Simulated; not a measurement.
A nudged elastic band was laid between two geometries of AlClH3O (6 atoms, charge 1, multiplicity 1).

Theory: RKS CAM-B3LYP-D4/def2-SVP.

* movable images: 7
* climbing image: yes
* spring: 5.0 eV/Å²
* optimiser: quadratic models (default)
* start path: IDPP
* force threshold: 0.03 eV/Å
* iteration limit: 60
* end points: relaxed

Initial state:

```xyz
6
Properties=species:S:1:pos:R:3
O -0.660 0.114 -0.650
Al 0.637 0.054 0.703
Cl 1.410 -1.830 0.652
H -0.878 -0.641 -1.231
H -1.217 0.880 -0.887
H 0.707 1.423 1.412
```

Final state:

```xyz
6
Properties=species:S:1:pos:R:3
O -0.661 0.115 -0.649
Al 0.638 0.051 0.702
Cl 1.411 -1.834 0.652
H -1.214 0.886 -0.882
H -0.883 -0.637 -1.233
H 0.709 1.420 1.411
```

Task: What changes between the two ends?

Result: No bond is made or broken. The dihedral H5–O1–Al2–Cl3 goes from 180 to 0°. The two ends are copies of one structure, up to a mirror image or an exchange of like atoms.

Task: What energy profile does the band end with?

Result: It converged. The highest image is number 4 of 0 to 8, 5.1 kcal/mol above the ends, which have the same energy within 2 meV. A vibrational analysis at the climbing image gives one clearly imaginary mode, 308i cm⁻¹: a first-order saddle point. Limits of this set-up: the dipole of an ion depends on the origin.

```tsv
image	path coordinate (Å)	energy (kcal/mol)	dihedral H5–O1–Al2–Cl3 (°)
0	0.00	0.0	180
1	0.40	0.8	156
2	0.80	2.7	132
3	1.20	4.4	108
4	1.60	5.1	85
5	2.00	4.4	63
6	2.40	2.6	42
7	2.79	0.8	21
8	3.19	0.0	0
```

Task: What is the geometry of the highest image?

Result: 
```xyz
6
Properties=species:S:1:pos:R:3:forces:R:3
O -0.592 0.208 -0.741 0.01 0.00 0.01
Al 0.616 -0.001 0.722 -0.01 0.00 -0.01
Cl 0.681 -1.967 1.247 0.00 0.00 0.00
H -0.372 0.086 -1.685 0.00 0.00 0.00
H -1.560 0.317 -0.669 0.00 0.00 0.00
H 1.227 1.358 1.126 0.00 0.00 0.00
```

Task: What are the harmonic wavenumbers there?

Result: 308i, 178, 334, 404, 511, 599, 646, 655, 1619, 2122, 3709, 3771 cm⁻¹.

The run took 75 s on 1 CPU thread of a shared host.
